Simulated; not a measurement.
Antifluorite Mg₂Sn, treated with r²SCANh (PAW).

Numerical settings: plane-wave cutoff 520 eV, 6×6×6 k mesh, Fermi–Dirac smearing 0.01 eV, scalar-relativistic PAW data made under PBE.

Pressure at four volumes; x = ln(V/25.710 Å³). One pressure is withheld.

```json
[
 {"V (Å³/atom)": "24.341", "x": "-0.0547", "P (GPa)": "?"},
 {"V (Å³/atom)": "24.982", "x": "-0.0287", "P (GPa)": "1.27"},
 {"V (Å³/atom)": "25.710", "x": "0.0000", "P (GPa)": "-0.15"},
 {"V (Å³/atom)": "26.903", "x": "0.0454", "P (GPa)": "-2.08"}
]
```

Pass a parabola P(x) through the three rows shown, estimate the bulk modulus and its pressure derivative near zero pressure, and predict the withheld pressure.

Slopes between the rows: (-0.15 − (1.27))/(0.0000 − (-0.0287)) = -49.48 and (-2.08 − (-0.15))/(0.0454 − (0.0000)) = -42.51 GPa. Their difference over the span 0.0741 is c = 6.97/0.0741 = 94.1 GPa, so P(x) = 1.27 + (-49.48)(x − (-0.0287)) + 94.1 (x − (-0.0287))(x − (0.0000)). At the middle row B = −dP/dx = −[-49.48 + 94.1 × 0.0287] = 46.8 GPa, and B′ = dB/dP = 2c/B = 4.0. At x = -0.0547 the parabola gives 2.69 GPa; the run gives 2.70 GPa. The Birch–Murnaghan fit to the energies at all volumes has B0 = 47.2 GPa and B′ = 4.1.

Spin–orbit coupling is not included.
